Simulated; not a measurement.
Calculated with an electronic-structure code (gas phase, PBE0-D4/def2-TZVP geometries, no zero-point term in ΔE). CBS: MP2 limit from def2 TZ/QZ plus the TZ coupled-cluster correction, frozen cores. This one scheme is used for every species. Functionals use def2-TZVPP. Each species was taken in one conformer, which may not be the lowest.

Reaction (substitution at a C–O bond): `C=C(C=N)OC` + `COCS` → `COCSC` + `C=C(O)C=N`

```json
{"level": "ωB97M-V", "ΔE (kcal/mol)": "-18.4"}
{"level": "PBE", "ΔE (kcal/mol)": "-20.7"}
{"level": "r2SCAN", "ΔE (kcal/mol)": "-20.1"}
{"level": "PBE0", "ΔE (kcal/mol)": "-20.1"}
{"level": "HF/def2-TZVPP", "ΔE (kcal/mol)": "-14.2"}
{"level": "CCSD/def2-TZVPP", "ΔE (kcal/mol)": "-16.5"}
{"level": "MP2/def2-QZVPP", "ΔE (kcal/mol)": "-20.0"}
{"level": "HF/CBS(def2)", "ΔE (kcal/mol)": "-14.4"}
```

(1) What does CCSD(T)/CBS give? (An estimate is asked.)

Largest T1 diagnostic among the species: 0.013.

Results:

(1) The program gave: -18.5 kcal/mol. The listed levels differ from it by 0.1, -2.2, -1.6, -1.6, 4.3, 2.0, -1.5, 4.1 kcal/mol.

In def2-TZVPP, CCSD(T) changes the Hartree–Fock value by −2.9 kcal/mol (the triples alone add −0.6 kcal/mol) and MP2 changes it by −5.0 kcal/mol.

CCSD(T)/CBS has its own doubt, a few kJ/mol and more with outer-core shells, so smaller differences from it don't rank the levels.

Wall times of runs on species here (10 to 13 atoms): PBE0-D4/def2-TZVPP single point (4 runs), 3.1 to 3.5 s each on 2 to 4 threads; CCSD(T)/def2-TZVPP single point (4 runs), 7 s to 6.1 min each on 2 to 4 threads, plus one NVIDIA H100 GPU for one of the runs. They ran on various AMD EPYC and Arm Neoverse processors. The hosts and some GPUs were shared with other jobs. The program was a development build.
